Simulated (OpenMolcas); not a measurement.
# A workflow on MgCl (SMILES [Mg][Cl]), part 2 of 2

OpenMolcas 26.06. Earlier steps stand in the parts before.

## Step 6: A single-point energy at SC-NEVPT2(9,8)/STO-3G (run 5)

step5.input

```
* ClMg NEVPT2

&gateway
  baslib=$CurrDir
  coord
  2
  angstrom
  Mg       3.777067      -1.371038       1.895033
  Cl      -0.925900       0.305200      -0.471200
  basis=STO-3G
  group=NoSym

&seward

&rasscf
  fileorb=$CurrDir/step2.RasOrb
  spin=2
  nactel=9 0 0
  inactive=10
  ras2=8
  orblisting=Nothing

&caspt2
  sc-nevpt2
  frozen=6
```

The basis set STO-3G is read from a file made from the Basis Set Exchange's data (not shown).

The run is started by

```bash
export MOLCAS_MEM=1860
pymolcas step5.input > step5.log
```

What it wrote, shortened:

```text
--- Start Module: gateway ---
[...]
--- Stop Module: gateway /rc=_RC_ALL_IS_WELL_ ---
[...]
      Basis functions           18
[...]
--- Start Module: rasscf ---
[...]
      Number of active orbitals                  8
[...]
      Spin quantum number                      0.5
[...]
      Active orbitals                            8
[...]
      Number of CSFs                          2352
[...]
      Number of root(s) required                 1
[...]
 ###    WARNING: Problems in orbital optimization.                           ###
 ###############################################################################
  Warning: In symmetry  1, orbital p=  13 has diagonal density matrix element D(p,p) close to two. (2 - D(p,p))=  3.368414E-07
[...]
      Convergence after  4 iterations
[...]
      printout of CI-coefficients larger than  0.05 for root  1
      energy=    -651.585811
      conf/sym  11111111     Coeff  Weight
            37  2u222000   0.97532 0.95125
            40  2u220200  -0.12745 0.01624
            45  2u220020  -0.12745 0.01624
            52  2u220002  -0.12751 0.01626
      Natural orbitals and occupation numbers for root  1
      sym 1:   1.999994   1.000007   2.000000   2.000000   1.902504   0.032486   0.032486   0.032526
      ************************************************************************************************************************
      *                                                    Final results                                                     *
[...]
::    RASSCF root number  1 Total energy:   -651.58581079
[...]
      Total electronic charge=   29.000000
      Total            charge=   -0.000000
[...]
      Dipole Moment (debye):
      Origin of the operator (angstrom)=    0.9875   -0.3768    0.4915
                   X=  7.5111E-03               Y= -2.6774E-03               Z=  3.7788E-03           Total=  8.8241E-03
      Quadrupole Moment (debye*angstrom):
[...]
--- Stop Module: rasscf /rc=_RC_ALL_IS_WELL_ ---
[...]
--- Start Module: caspt2 ---
[...]
 ###    WARNING: User changed nr of frozen orbitals.                         ###
 ###############################################################################
[...]
      E2 (Variational):          -0.0148276456
[...]
      E2 (Variational):          -0.0151801741
      Total energy:            -651.6009909595
[...]
      Reference weight:           0.99721
[...]
::    SC-NEVPT2 Root  1     Total energy:   -651.60099096
[...]
--- Stop Module: caspt2 /rc=_RC_ALL_IS_WELL_ ---
[...]
```

It took 5.1 s on 1 thread of AMD EPYC 7R43 (Zen 3), shared host; peak memory 0.37 GiB.

## Step 7: A single-point energy at PC-NEVPT2(9,8)/STO-3G (run 6)

step6.inp

```
>>> EXPORT MOLCAS_PRINT=2

&GATEWAY
  BasLib=$CurrDir
  Coord
  2
  angstrom
  Mg       3.777067      -1.371038       1.895033
  Cl      -0.925900       0.305200      -0.471200
  Basis=STO-3G
  Group=NoSym

&SEWARD

&RASSCF
  FileOrb=$CurrDir/step2.RasOrb
  Spin=2
  Nactel=9 0 0
  Inactive=10
  Ras2=8
  OrbListing=Nothing

&CASPT2
  PC-NEVPT2
  Frozen=6
```

The basis set STO-3G is read from a file made from the Basis Set Exchange's data (not shown).

The run is started by

```bash
export MOLCAS_MEM=1860
pymolcas step6.inp > step6.log
```

What it wrote, shortened:

```text
--- Start Module: gateway ---
[...]
--- Stop Module: gateway /rc=_RC_ALL_IS_WELL_ ---
[...]
      Basis functions           18
[...]
--- Start Module: rasscf ---
[...]
      Number of active orbitals                  8
[...]
      Spin quantum number                      0.5
[...]
      Active orbitals                            8
[...]
      Number of CSFs                          2352
[...]
      Number of root(s) required                 1
[...]
 ###    WARNING: Problems in orbital optimization.                           ###
 ###############################################################################
  Warning: In symmetry  1, orbital p=  13 has diagonal density matrix element D(p,p) close to two. (2 - D(p,p))=  3.368414E-07
[...]
      Convergence after  4 iterations
[...]
      printout of CI-coefficients larger than  0.05 for root  1
      energy=    -651.585811
      conf/sym  11111111     Coeff  Weight
            37  2u222000   0.97532 0.95125
            40  2u220200  -0.12745 0.01624
            45  2u220020  -0.12745 0.01624
            52  2u220002  -0.12751 0.01626
      Natural orbitals and occupation numbers for root  1
      sym 1:   1.999994   1.000007   2.000000   2.000000   1.902504   0.032486   0.032486   0.032526
      ************************************************************************************************************************
      *                                                    Final results                                                     *
[...]
::    RASSCF root number  1 Total energy:   -651.58581079
[...]
      Total electronic charge=   29.000000
      Total            charge=   -0.000000
[...]
      Dipole Moment (debye):
      Origin of the operator (angstrom)=    0.9875   -0.3768    0.4915
                   X=  7.5111E-03               Y= -2.6774E-03               Z=  3.7788E-03           Total=  8.8241E-03
      Quadrupole Moment (debye*angstrom):
[...]
--- Stop Module: rasscf /rc=_RC_ALL_IS_WELL_ ---
[...]
--- Start Module: caspt2 ---
[...]
 ###    WARNING: User changed nr of frozen orbitals.                         ###
 ###############################################################################
[...]
      E2 (Variational):          -0.0148276456
[...]
      E2 (Variational):          -0.0151801741
      Total energy:            -651.6009909595
[...]
      Reference weight:           0.99721
[...]
::    PC-NEVPT2 Root  1     Total energy:   -651.60063843
[...]
--- Stop Module: caspt2 /rc=_RC_ALL_IS_WELL_ ---
[...]
```

Run time: 4.8 s. Hardware: 1 thread of AMD EPYC 7R43 (Zen 3), shared host; peak memory 0.37 GiB.

## Step 8: A single-point energy at MC-PDFT[tPBE](9,8)/STO-3G (run 7)

step7.input

```
* ClMg MC-PDFT

&GATEWAY
  BasLib=$CurrDir
  Coord
  2
  angstrom
  Mg       3.777067      -1.371038       1.895033
  Cl      -0.925900       0.305200      -0.471200
  Basis=STO-3G
  Group=NoSym

&SEWARD

&RASSCF
  FileOrb=$CurrDir/step2.RasOrb
  Spin=2
  Nactel=9 0 0
  Inactive=10
  Ras2=8
  OrbListing=Nothing

&MCPDFT
  KSDFT=T:PBE
```

The basis set STO-3G is read from a file made from the Basis Set Exchange's data (not shown).

The run is started by

```bash
export MOLCAS_MEM=1860
pymolcas step7.input > step7.log
```

What it wrote, shortened:

```text
--- Start Module: gateway ---
[...]
--- Stop Module: gateway /rc=_RC_ALL_IS_WELL_ ---
[...]
      Basis functions           18
[...]
--- Start Module: rasscf ---
[...]
      Number of active orbitals                  8
[...]
      Spin quantum number                      0.5
[...]
      Active orbitals                            8
[...]
      Number of CSFs                          2352
[...]
      Number of root(s) required                 1
[...]
 ###    WARNING: Problems in orbital optimization.                           ###
 ###############################################################################
  Warning: In symmetry  1, orbital p=  13 has diagonal density matrix element D(p,p) close to two. (2 - D(p,p))=  3.368414E-07
[...]
 ###    WARNING: Problems in orbital optimization.                           ###
 ###############################################################################
  Warning: In symmetry  1, orbital p=  13 has diagonal density matrix element D(p,p) close to two. (2 - D(p,p))=  3.368414E-07
[...]
      Convergence after  4 iterations
[...]
      printout of CI-coefficients larger than  0.05 for root  1
      energy=    -651.585811
      conf/sym  11111111     Coeff  Weight
            37  2u222000   0.97532 0.95125
            40  2u220200  -0.12745 0.01624
            45  2u220020  -0.12745 0.01624
            52  2u220002  -0.12751 0.01626
      Natural orbitals and occupation numbers for root  1
      sym 1:   1.999994   1.000007   2.000000   2.000000   1.902504   0.032486   0.032486   0.032526
      ************************************************************************************************************************
      *                                                    Final results                                                     *
[...]
::    RASSCF root number  1 Total energy:   -651.58581079
[...]
      Total electronic charge=   29.000000
      Total            charge=   -0.000000
[...]
      Dipole Moment (debye):
      Origin of the operator (angstrom)=    0.9875   -0.3768    0.4915
                   X=  7.5111E-03               Y= -2.6774E-03               Z=  3.7788E-03           Total=  8.8241E-03
      Quadrupole Moment (debye*angstrom):
[...]
--- Stop Module: rasscf /rc=_RC_ALL_IS_WELL_ ---
[...]
--- Start Module: mcpdft ---
[...]
::    MCPDFT root number  1 Total energy:   -652.22619071
--- Stop Module: mcpdft /rc=_RC_ALL_IS_WELL_ ---
[...]
```

Wall time 4.2 s (1 thread of AMD EPYC 7R43 (Zen 3), shared host); peak memory 0.37 GiB.

## Step 9: Outcome

The summary covers parts 1 to 2.

```
                                                         quantity          value
                                 run 1, ROHF/STO-3G: total energy  -651.54325 Eh
                                run 1, ROHF/STO-3G: dipole moment        26.22 D
                          run 2, CASSCF(9,8)/STO-3G: total energy  -651.58581 Eh
        run 2, CASSCF(9,8)/STO-3G: dipole moment (CASSCF density)         0.01 D
                          run 3, CASPT2(9,8)/STO-3G: total energy  -651.60245 Eh
        run 3, CASPT2(9,8)/STO-3G: dipole moment (CASSCF density)         0.01 D
                  run 4, CASPT2[IPEA 0](9,8)/STO-3G: total energy  -651.60248 Eh
run 4, CASPT2[IPEA 0](9,8)/STO-3G: dipole moment (CASSCF density)         0.01 D
                       run 5, SC-NEVPT2(9,8)/STO-3G: total energy  -651.60099 Eh
     run 5, SC-NEVPT2(9,8)/STO-3G: dipole moment (CASSCF density)         0.01 D
                       run 6, PC-NEVPT2(9,8)/STO-3G: total energy  -651.60064 Eh
     run 6, PC-NEVPT2(9,8)/STO-3G: dipole moment (CASSCF density)         0.01 D
                   run 7, MC-PDFT[tPBE](9,8)/STO-3G: total energy  -652.22619 Eh
 run 7, MC-PDFT[tPBE](9,8)/STO-3G: dipole moment (CASSCF density)         0.01 D
```

The run (run 1, ROHF/STO-3G) may have ended on a state above the lowest.
